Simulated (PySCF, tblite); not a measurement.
# C5H10O: protonation, NMR shifts, electronic excitations

Wanted: protonation, NMR shifts, electronic excitations for C5H10O (`CCCC(C)=O`).

Programs: tblite 0.8.0 and PySCF 2.14.0, with routines of our own; each step states its level. All values are computed. Atoms count from 0.

## (1) The starting structure

16 atoms, charge 0, multiplicity 1; geometry from: start built from the parent or by distance geometry.

## (2) Geometry optimisation with GFN2-xTB

Job settings and geometry (Å):

```
{"job": {"kind": "relax", "xc": "GFN2-xTB", "basis": "xTB"}, "charge": 0, "multiplicity": 1}
C      1.910700    -0.735400    -0.739800
C      1.407100     0.525000    -0.023500
C      0.063400     0.321800     0.646200
C     -1.104800     0.326300    -0.372900
C     -2.453600    -0.080100     0.209400
O     -0.978200     0.618800    -1.543900
H      1.951100    -1.580400    -0.066400
H      1.237800    -0.981000    -1.555600
H      2.902300    -0.568900    -1.151200
H      1.397500     1.363500    -0.687300
H      2.138100     0.749200     0.778400
H     -0.151000     1.154000     1.331800
H      0.013700    -0.600000     1.235400
H     -2.393200    -1.088800     0.601900
H     -2.754900     0.651300     0.973600
H     -3.201200    -0.057500    -0.581800
```

Run with:

```console
$ OMP_NUM_THREADS=1 python redox_run.py task.json out
```

This one command runs all jobs of the session in turn.

The program printed:

```text
step      E/eV     max force
  0    -540.39076    1.666
  1    -540.44181    0.889
  2    -540.45043    0.585
  3    -540.45798    0.185
  4    -540.46212    0.173
  5    -540.46410    0.186
  6    -540.46588    0.111
  7    -540.46674    0.060
  8    -540.46729    0.060
  9    -540.46777    0.062
 10    -540.46830    0.064
 11    -540.46880    0.053
 12    -540.46923    0.047
 13    -540.46956    0.055
 14    -540.46980    0.041
 15    -540.46997    0.033
 16    -540.47009    0.024
 17    -540.47019    0.024
 18    -540.47029    0.022
 19    -540.47036    0.021
 20    -540.47043    0.020
 21    -540.47049    0.022
 22    -540.47056    0.025
 23    -540.47063    0.021
 24    -540.47069    0.020
 25    -540.47074    0.021
 26    -540.47079    0.018
 27    -540.47084    0.018
 28    -540.47089    0.016
 29    -540.47094    0.018
 30    -540.47098    0.016
 31    -540.47101    0.016
 32    -540.47104    0.014
 33    -540.47108    0.015
 34    -540.47112    0.016
 35    -540.47116    0.018
 36    -540.47122    0.021
 37    -540.47129    0.028
 38    -540.47139    0.030
 39    -540.47152    0.027
 40    -540.47164    0.022
 41    -540.47172    0.023
 42    -540.47180    0.028
 43    -540.47191    0.032
 44    -540.47206    0.035
 45    -540.47220    0.029
 46    -540.47229    0.021
 47    -540.47236    0.022
 48    -540.47242    0.022
 49    -540.47249    0.018
 50    -540.47256    0.018
 51    -540.47262    0.019
 52    -540.47270    0.024
 53    -540.47282    0.029
 54    -540.47300    0.036
 55    -540.47323    0.043
 56    -540.47347    0.039
 57    -540.47372    0.032
 58    -540.47399    0.037
 59    -540.47377    0.111
 60    -540.47441    0.029
 61    -540.47454    0.026
 62    -540.47476    0.028
 63    -540.47485    0.025
 64    -540.47497    0.022
 65    -540.47512    0.025
 66    -540.47528    0.035
 67    -540.47546    0.039
 68    -540.47561    0.030
 69    -540.47578    0.029
 70    -540.47593    0.030
 71    -540.47611    0.032
 72    -540.47629    0.036
 73    -540.47646    0.033
 74    -540.47663    0.033
 75    -540.47677    0.029
 76    -540.47690    0.027
 77    -540.47701    0.025
 78    -540.47711    0.025
 79    -540.47721    0.024
 80    -540.47733    0.025
 81    -540.47741    0.019
 82    -540.47745    0.011
 83    -540.47747    0.010
```

Hardware: 1 thread of Arm Neoverse V2, shared host.

Step by step: (not every step is listed)

```csv
step,energy from step 0 (eV),largest force (eV/Å)
0,0.0000,1.6656
1,-0.0511,0.8890
2,-0.0597,0.5847
3,-0.0672,0.1853
4,-0.0714,0.1733
5,-0.0733,0.1855
6,-0.0751,0.1106
7,-0.0760,0.0602
8,-0.0765,0.0602
15,-0.0792,0.0330
22,-0.0798,0.0253
29,-0.0802,0.0180
36,-0.0805,0.0206
43,-0.0811,0.0323
50,-0.0818,0.0183
57,-0.0830,0.0321
64,-0.0842,0.0219
71,-0.0853,0.0316
78,-0.0864,0.0254
79,-0.0865,0.0243
80,-0.0866,0.0252
81,-0.0866,0.0188
82,-0.0867,0.0112
83,-0.0867,0.0097
```

Close pairs (by a distance rule), those that changed most:

| bond | before (Å) | after (Å) | change (Å) |
| --- | --- | --- | --- |
| C2–C3 | 1.550 | 1.516 | -0.035 |
| C1–H9 | 1.069 | 1.091 | +0.022 |
| C1–H10 | 1.108 | 1.092 | -0.016 |
| C3–C4 | 1.524 | 1.510 | -0.014 |
| C4–H14 | 1.100 | 1.087 | -0.013 |
| C1–C2 | 1.515 | 1.528 | +0.013 |
| C0–C1 | 1.535 | 1.524 | -0.011 |
| C3–O5 | 1.214 | 1.204 | -0.010 |

The final coordinates are the input of the step that follows.

## (3) Vibrational analysis with GFN2-xTB

Job settings and geometry (Å):

```
{"job": {"kind": "ir", "xc": "GFN2-xTB", "basis": "xTB"}, "charge": 0, "multiplicity": 1}
C      1.821871    -0.770930    -0.688645
C      1.427229     0.535315    -0.010974
C      0.044481     0.441015     0.632000
C     -1.078786     0.381991    -0.383670
C     -2.379349    -0.151757     0.167718
O     -0.956873     0.737108    -1.527195
H      1.818708    -1.591921     0.026395
H      1.124237    -1.003797    -1.489038
H      2.818734    -0.690559    -1.115174
H      1.414693     1.335917    -0.752211
H      2.163849     0.787904     0.754756
H     -0.140054     1.330169     1.242797
H     -0.017574    -0.427335     1.290969
H     -2.301736    -1.234598     0.253408
H     -2.574475     0.253530     1.157014
H     -3.200151     0.085836    -0.503827
```

The program printed:

```text
mode    cm-1     km/mol
  1      39.3      2.51
  2      96.3      1.20
  3     115.3      0.25
  4     192.2      2.76
  5     265.8      1.83
  6     338.4      1.71
  7     419.2      2.49
  8     475.0      1.16
  9     588.6      9.19
 10     778.1     12.64
 11     808.7      3.10
 12     875.4      1.29
 13     948.2     12.56
 14     968.4     17.53
 15     986.8      9.03
 16    1086.1      2.41
 17    1090.1     11.50
 18    1126.8     12.34
 19    1156.8    120.04
 20    1198.7      4.66
 21    1253.9      7.50
 22    1325.7     26.09
 23    1345.7      5.22
 24    1368.1     32.07
 25    1415.5      3.43
 26    1437.7      7.59
 27    1454.6     11.04
 28    1463.5      7.51
 29    1478.5      0.67
 30    1502.6      1.73
 31    1506.3      3.91
 32    1780.2    299.12
 33    2948.4     17.76
 34    2973.5     34.51
 35    2980.5     28.59
 36    2998.6     16.31
 37    3018.6      5.57
 38    3023.3     65.09
 39    3041.1     36.46
 40    3041.8     17.78
 41    3049.1     24.40
 42    3055.7     16.24
ZPE 364.963  H(298)-E 387.895  G(298)-E 282.248 kJ/mol  S 354.34 J/(mol K)
```

Hardware: 1 thread of Arm Neoverse V2, shared host.

Which atoms move in the most intense modes:

| cm⁻¹ | km/mol | atoms |
| --- | --- | --- |
| 1157 | 120.0 | C3 44 %, H15 12 % |
| 1326 | 26.1 | C2 28 %, H12 27 %, H10 21 %, H11 13 % |
| 1368 | 32.1 | H13 30 %, H14 27 %, H15 22 %, C4 20 % |
| 1780 | 299.1 | C3 62 %, O5 37 % |
| 2974 | 34.5 | H10 67 %, H12 19 % |
| 2980 | 28.6 | H12 66 %, H10 21 % |
| 3023 | 65.1 | H6 85 % |
| 3041 | 36.5 | H8 83 % |

## (4) Relaxing the molecule at B3LYP/6-31G*

The job, as its differences from that of step 3:

```diff
@@ -1,2 +1,2 @@
-{"job": {"kind": "ir", "xc": "GFN2-xTB", "basis": "xTB"}, "charge": 0, "multiplicity": 1}
+{"job": {"xc": "B3LYP", "basis": "6-31G*", "grid": 1, "kind": "geom"}, "charge": 0, "multiplicity": 1}
 C      1.821871    -0.770930    -0.688645
```

The program printed:

```text
step   0  E = -271.77725934  max force = 0.020750
step   1  E = -271.77890382  max force = 0.003317
step   2  E = -271.77896307  max force = 0.000325
step   3  E = -271.77899944  max force = 0.001334
step   4  E = -271.77901219  max force = 0.001576
step   5  E = -271.77901894  max force = 0.000704
step   6  E = -271.77903561  max force = 0.000627
step   7  E = -271.77905143  max force = 0.001179
step   8  E = -271.77906224  max force = 0.000815
step   9  E = -271.77906603  max force = 0.000153
optimisation converged
```

It took 49 s on 1 thread of Arm Neoverse V2, shared host.

Along the way:

```
step  energy from step 0 (eV)  largest force component (eV/Å)
   0                   0.0000                          1.0670
   1                  -0.0447                          0.1706
   2                  -0.0464                          0.0167
   3                  -0.0474                          0.0686
   4                  -0.0477                          0.0810
   5                  -0.0479                          0.0362
   6                  -0.0483                          0.0322
   7                  -0.0488                          0.0606
   8                  -0.0491                          0.0419
   9                  -0.0492                          0.0079
```

Close pairs (by a distance rule), those that changed most:

| bond | before (Å) | after (Å) | change (Å) |
| --- | --- | --- | --- |
| C3–O5 | 1.204 | 1.217 | +0.013 |
| C2–C3 | 1.516 | 1.527 | +0.012 |
| C3–C4 | 1.510 | 1.520 | +0.010 |
| C4–H14 | 1.087 | 1.097 | +0.010 |
| C0–C1 | 1.524 | 1.533 | +0.009 |
| C0–H6 | 1.089 | 1.098 | +0.009 |
| C4–H13 | 1.089 | 1.098 | +0.009 |
| C0–H8 | 1.087 | 1.096 | +0.009 |

The end geometry stands in the next job.

```csv
at the end point,value
point group (found at 0.08 Å tolerance),C1
"rotational constants (GHz, main isotopes)","6.526, 2.121, 1.902"
dipole moment (D),2.60
```

## (5) Single point (C₅H₁₀O): M06-2X/def2-TZVP

Geometry: B3LYP/6-31G*.

Job settings and geometry (Å):

```
{"job": {"kind": "sp", "xc": "M06-2X", "basis": "def2-TZVP", "grid": 3}, "charge": 0, "multiplicity": 1}
C      1.951169    -0.779311    -0.527317
C      1.428947     0.509483     0.117272
C     -0.012286     0.394590     0.625027
C     -1.066718     0.325281    -0.477554
C     -2.471015    -0.065829    -0.045256
O     -0.806642     0.581233    -1.638636
H      1.919306    -1.618533     0.179653
H      1.352881    -1.047327    -1.403678
H      2.990240    -0.661264    -0.854754
H      1.479184     1.327731    -0.609747
H      2.075407     0.788330     0.959125
H     -0.271853     1.265650     1.247535
H     -0.131752    -0.475868     1.286977
H     -2.481910    -1.115559     0.276189
H     -2.801589     0.532691     0.812516
H     -3.166242     0.061469    -0.877613
```

The program printed:

```text
coarse grid: 55800 points
cycle   1  E = -271.6190674452  dE =  7.561e-01  |g| = 7.821e-01  |ddm| = 2.761e+00
cycle   2  E = -271.4407175992  dE =  1.783e-01  |g| = 1.305e+00  |ddm| = 2.779e+00
cycle   3  E = -271.7495792762  dE = -3.089e-01  |g| = 8.794e-02  |ddm| = 2.124e+00
cycle   4  E = -271.7512015575  dE = -1.622e-03  |g| = 4.802e-02  |ddm| = 1.133e-01
cycle   5  E = -271.7517512586  dE = -5.497e-04  |g| = 8.229e-03  |ddm| = 5.060e-02
cycle   6  E = -271.7517692404  dE = -1.798e-05  |g| = 3.371e-03  |ddm| = 1.812e-02
cycle   7  E = -271.7517719673  dE = -2.727e-06  |g| = 1.256e-03  |ddm| = 8.822e-03
final grid: 182752 points
cycle   8  E = -271.7531451362  dE = -8.657e-06  |g| = 2.454e-03  |ddm| = 1.560e-02
cycle   9  E = -271.7531446240  dE =  5.122e-07  |g| = 3.149e-03  |ddm| = 4.354e-03
cycle  10  E = -271.7531465002  dE = -1.876e-06  |g| = 4.341e-04  |ddm| = 2.491e-03
cycle  11  E = -271.7531465362  dE = -3.595e-08  |g| = 1.511e-04  |ddm| = 4.550e-04
cycle  12  E = -271.7531465412  dE = -5.048e-09  |g| = 2.083e-05  |ddm| = 1.821e-04
converged SCF energy = -271.7531465412
```

It took 39 s on 1 thread of Arm Neoverse V2, shared host; peak memory 0.74 GiB.

## (6) Relaxing the molecule with GFN2-xTB

This step treats C₅H₁₁O+, `CCCC(C)=[OH+]`.

Job settings and geometry (Å):

```
{"job": {"kind": "relax", "xc": "GFN2-xTB", "basis": "xTB"}, "charge": 1, "multiplicity": 1}
C      1.967400    -0.785400    -0.532600
C      1.418200     0.518100     0.094300
C      0.005200     0.387000     0.628200
C     -1.069200     0.339900    -0.498200
C     -2.474200    -0.069700    -0.033900
O     -0.817600     0.579500    -1.647400
H      1.919700    -1.612700     0.168600
H      1.364300    -1.038300    -1.398700
H      2.999200    -0.668100    -0.856000
H      1.469800     1.325100    -0.604400
H      2.068500     0.784400     0.952300
H     -0.280300     1.258900     1.247400
H     -0.142900    -0.473500     1.303600
H     -2.474500    -1.117500     0.267300
H     -2.809100     0.549600     0.813000
H     -3.172600     0.063400    -0.856600
H     -1.142500    -0.144300    -2.211100
```

The program printed:

```text
step      E/eV     max force
  0    -541.30316    7.620
  1    -541.62565    3.711
  2    -541.78343    2.026
  3    -541.88592    1.845
  4    -541.96070    1.751
  5    -542.11496    2.206
  6    -542.18645    0.806
  7    -542.22140    0.439
  8    -542.24559    0.429
  9    -542.25099    0.226
 10    -542.25693    0.305
 11    -542.27035    0.318
 12    -542.27577    0.201
 13    -542.27934    0.133
 14    -542.28170    0.137
 15    -542.28362    0.155
 16    -542.28530    0.111
 17    -542.28648    0.080
 18    -542.28717    0.060
 19    -542.28764    0.059
 20    -542.28810    0.054
 21    -542.28862    0.053
 22    -542.28913    0.049
 23    -542.28954    0.040
 24    -542.28987    0.039
 25    -542.29022    0.048
 26    -542.29063    0.058
 27    -542.29108    0.059
 28    -542.29155    0.063
 29    -542.29208    0.062
 30    -542.29267    0.059
 31    -542.29328    0.055
 32    -542.29380    0.058
 33    -542.29424    0.056
 34    -542.29468    0.050
 35    -542.29512    0.050
 36    -542.29548    0.040
 37    -542.29577    0.045
 38    -542.29602    0.048
 39    -542.29630    0.038
 40    -542.29664    0.055
 41    -542.29707    0.072
 42    -542.29758    0.071
 43    -542.29817    0.066
 44    -542.29880    0.061
 45    -542.29947    0.061
 46    -542.30030    0.087
 47    -542.30140    0.096
 48    -542.30262    0.081
 49    -542.30364    0.058
 50    -542.30428    0.063
 51    -542.30477    0.077
 52    -542.30504    0.079
 53    -542.30561    0.065
 54    -542.30591    0.046
 55    -542.30633    0.046
 56    -542.30653    0.041
 57    -542.30707    0.048
 58    -542.30752    0.058
 59    -542.30798    0.058
 60    -542.30848    0.047
 61    -542.30898    0.064
 62    -542.30939    0.060
 63    -542.30973    0.045
 64    -542.31013    0.047
 65    -542.31059    0.049
 66    -542.31101    0.051
 67    -542.31128    0.044
 68    -542.31146    0.039
 69    -542.31165    0.031
 70    -542.31191    0.031
 71    -542.31204    0.029
 72    -542.31219    0.029
 73    -542.31232    0.031
 74    -542.31247    0.026
 75    -542.31259    0.026
 76    -542.31268    0.029
 77    -542.31276    0.029
 78    -542.31287    0.025
 79    -542.31299    0.020
 80    -542.31310    0.023
 81    -542.31316    0.023
 82    -542.31322    0.022
 83    -542.31327    0.012
 84    -542.31330    0.016
 85    -542.31333    0.012
 86    -542.31335    0.009
```

Along the way: (not every step is listed)

```csv
step,energy from step 0 (eV),largest force (eV/Å)
0,0.0000,7.6199
1,-0.3225,3.7109
2,-0.4803,2.0261
3,-0.5828,1.8452
4,-0.6575,1.7512
5,-0.8118,2.2064
6,-0.8833,0.8055
7,-0.9182,0.4395
8,-0.9424,0.4293
15,-0.9805,0.1546
22,-0.9860,0.0485
29,-0.9889,0.0620
36,-0.9923,0.0402
43,-0.9950,0.0664
50,-1.0011,0.0627
57,-1.0039,0.0477
64,-1.0070,0.0473
71,-1.0089,0.0294
78,-1.0097,0.0248
81,-1.0100,0.0230
82,-1.0101,0.0222
83,-1.0101,0.0116
84,-1.0101,0.0161
85,-1.0102,0.0124
86,-1.0102,0.0088
```

Close pairs (by a distance rule), those that changed most:

```csv
bond,before (Å),after (Å),change (Å)
C2–C3,1.557,1.465,-0.092
C3–O5,1.201,1.271,+0.071
C3–C4,1.535,1.465,-0.071
C0–C1,1.547,1.524,-0.023
C1–H9,1.069,1.090,+0.021
C1–H10,1.109,1.089,-0.020
C1–C2,1.516,1.534,+0.018
C4–H14,1.101,1.088,-0.013
```

The final coordinates are the input of the step that follows.

(Continued in part 2 of 3.)
